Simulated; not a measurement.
Reaction: LiF (SMILES [F][Li]) → Li (doublet) + F (doublet) (the F-Li bond breaks)
Each species at its own B3LYP-D3(BJ)/def2-TZVP minimum.

Property: bond dissociation energy (enthalpy at 298 K, B3LYP-D3(BJ) rigid-rotor harmonic-oscillator terms), in kcal/mol. UHF or UKS for unpaired electrons; spin-orbit terms are left out. Correlated methods leave the cores frozen. No relativity. CBS(X,Y): correlation extrapolated as X^-3, Hartree-Fock from the larger set. A bracket is a step between two methods taken in the basis named. Double hybrids freeze cores in their MP2 part. Full CI freezes restricted core orbitals, also for open shells; the composite that ends in it estimates full CI at the basis-set limit. For partners of very few electrons the exact lower level stands in for a higher one.

CCSD(T)/CBS(def2-TZVPP,def2-QZVPP) + [CCSDT(Q) - CCSD(T)]/def2-QZVPP + [FCI - CCSDT(Q)]/def2-SVP gives 137.3 kcal/mol.

Q: How far off this value is PBE/def2-TZVPD, in which direction, and which of these levels come nearer: r2SCAN/def2-TZVPD, PBE0/def2-TZVPD, wB97M-V/def2-TZVPD, B2PLYP/def2-TZVPD, CCSD(T)/CBS(def2-TZVPP,def2-QZVPP)?

A: PBE gives 137.2 kcal/mol, 0.1 kcal/mol below it. Differences of the others: r2SCAN/def2-TZVPD -4.0; PBE0/def2-TZVPD -7.1; wB97M-V/def2-TZVPD -0.3; B2PLYP/def2-TZVPD -1.8; CCSD(T)/CBS(def2-TZVPP,def2-QZVPP) 0.1 kcal/mol. Nearer than PBE: none.
